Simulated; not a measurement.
# Structure relaxation of Te₃Au

These are results of DFT PBE, scalar-relativistic, plane waves, PAW, not measurements. Cutoff 420 eV, Γ-centred k mesh, Gaussian smearing, no spin polarisation in the final step.

Te₃Au was placed on the A15 structure type (Pm-3n, No. 223), with Au in place of Si, Te in place of Cr, at a guessed volume.

```xyz
8
Lattice="6.3319 0.0000 0.0000 0.0000 6.3319 0.0000 0.0000 0.0000 6.3319" Properties=species:S:1:pos:R:3 pbc="T T T"
Te    0.0000    3.1659    1.5830
Te    0.0000    3.1659    4.7489
Te    1.5830    0.0000    3.1659
Te    4.7489    0.0000    3.1659
Te    3.1659    4.7489    0.0000
Te    3.1659    1.5830    0.0000
Au    0.0000    0.0000    0.0000
Au    3.1659    3.1659    3.1659
```

Cell and atoms relax at zero pressure; the relaxation can't lower the symmetry of the start. After a coarse first stage the cell is made exact in the group found at 0.06 Å.

The zero of energy is the elements' standard structures at the same level; no fitted shifts are applied.

Which crystal results?

It keeps Pm-3n (No. 223). The result still has the A15 structure. Conventional cell: a = 5.995 Å. Te is coordinated by 2 Te at 3.00 Å, 4 Au at 3.35 Å and 8 Te at 3.67 Å; Au is coordinated by 12 Te at 3.35 Å.

```
Te Au
1.0
     5.99495    0.00000    0.00000
     0.00000    5.99495    0.00000
     0.00000    0.00000    5.99495
Te Au
6 2
Direct
  0.00000 0.50000 0.25000
  0.00000 0.50000 0.75000
  0.25000 0.00000 0.50000
  0.75000 0.00000 0.50000
  0.50000 0.75000 0.00000
  0.50000 0.25000 0.00000
  0.00000 0.00000 0.00000
  0.50000 0.50000 0.50000
```

What are its volume, energy, density and gap?

The volume per atom is 26.93 Å³ and the density is 8.94 g/cm³. The energy over the elements is 0.58 eV/atom and the gap on the 6×6×6 mesh is 0 eV (a metal).

The final run used a 6×6×6 mesh on its 8-atom cell and 0.10 eV smearing. For metals, differences of a few meV/atom aren't resolved. Spin–orbit coupling is left out. Symmetry constrained the relaxation, so the result can be a saddle point.

Cost: 3 runs of about 2.9 core-minutes in all, on Intel Xeon Platinum 8259CL (Skylake/Cascade Lake) (shared hosts).